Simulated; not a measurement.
Input:

Input:
```yaml
crystal:
  periodic: [false, false, false]
  atoms:
    - {symbol: N, position_ang: [0.00264570, 0.14563947, 0.02144324]}
    - {symbol: H, position_ang: [-0.80461872, -0.49692176, -0.06396564]}
    - {symbol: H, position_ang: [0.78609879, -0.52255452, -0.08613707]}
basis:
  gaussian:
    orbitals: def2-TZVPD
hamiltonian:
  xc: {name: wB97X-V}
total_charge: -1
output: {forces: true}
```

Which total energy does the run end on?

-55.89672 Eh (wB97X-V/def2-TZVPD). The basis has 55 functions.
